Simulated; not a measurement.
# Si2N+ (triplet): trial inputs and their diagnosis

2 inputs are run for Si2N+ (triplet) as typed; the log has to tell whether the result can be used and what must change.

Method: the settings change from run to run; program: unnamed code, Gaussian basis.

40 further runs of the same task are left out: 6 for a known fault of the program, 15 that didn't finish, 19 set aside as unsound or not needed.

## 1. What is computed

The geometry is a PBE0/def2-TZVP stationary point (not a proven minimum) of the parent state, kept for this charge and spin.

3 atoms, charge 1, spin multiplicity 3.

Atoms are counted from 1 here; the program's logs count them from 0.

Bond lengths: Si1–N2 1.661 Å, N2–Si3 1.597 Å. Angles: Si1–N2–Si3 180.0°.

Coordinates:

```xyz
3
charge 1, multiplicity 3
Si    0.0000    0.0000    1.6398
N     0.0000    0.0000   -0.0213
Si    0.0000    0.0000   -1.6185
```

## 2. Try 1

Input file in.yaml:

```yaml
crystal:
  periodic: [false, false, false]
  atoms:
    - {symbol: Si, position_ang: [0.000000, 0.000000, 1.639800]}
    - {symbol: N, position_ang: [0.000000, 0.000000, -0.021300]}
    - {symbol: Si, position_ang: [0.000000, 0.000000, -1.618500]}
basis:
  gaussian: {orbitals: cc-pVDZ, fitting: {mean_field: def2-universal-jkfit}}
total_charge: 1
magnetization: {spin_polarized: false, initial_magnetization: 2}
correlation: {method: fic_mrcisd_q, electrons: all, active_space: {window: {electrons: 4, orbitals: 4}, places: [1, 2]}}
accuracy: high
```

The run is started by

```bash
$ dft run in.yaml --threads 1 --pin off --events-out ev --progress --plain --max-ram 2393MiB
```

Standard output:

```text
Error: invalid value for `correlation.active_space`: name one of window, places and ras
```

It took 0.03 s on 1 thread of Intel Xeon 6975P-C, shared host.

**Diagnosis.** The run was refused. The active space is defined twice. Fix: keep one definition.

## 3. Try 2

Input file in.yaml:

```yaml
crystal:
  periodic: [false, false, false]
  atoms:
    - {symbol: Si, position_ang: [0.000000, 0.000000, 1.639800]}
    - {symbol: N, position_ang: [0.000000, 0.000000, -0.021300]}
    - {symbol: Si, position_ang: [0.000000, 0.000000, -1.618500]}
basis:
  gaussian: {orbitals: cc-pVDZ}
total_charge: 1
magnetization: {spin_polarized: false, initial_magnetization: 2}
correlation: {active_space: {window: {electrons: 4, orbitals: 4}, places: [1, 2]}}
```

Same command.

Standard output:

```text
Error: invalid value for `correlation.active_space`: name one of window, places and ras
```

Run time: 0.03 s. Hardware: 1 thread of Intel Xeon 6975P-C, shared host.

**Diagnosis.** The run was refused. The active space is defined twice. To mend it, keep one definition.

## 4. Summary

| try | level | ended | cause | time |
| --- | --- | --- | --- | --- |
| 1 | MRCISD+Q(4,4)/cc-pVDZ | refused | the active space is defined twice | 0.03 s |
| 2 | CASSCF(4,4)/cc-pVDZ | refused | the active space is defined twice | 0.03 s |

2 refused.
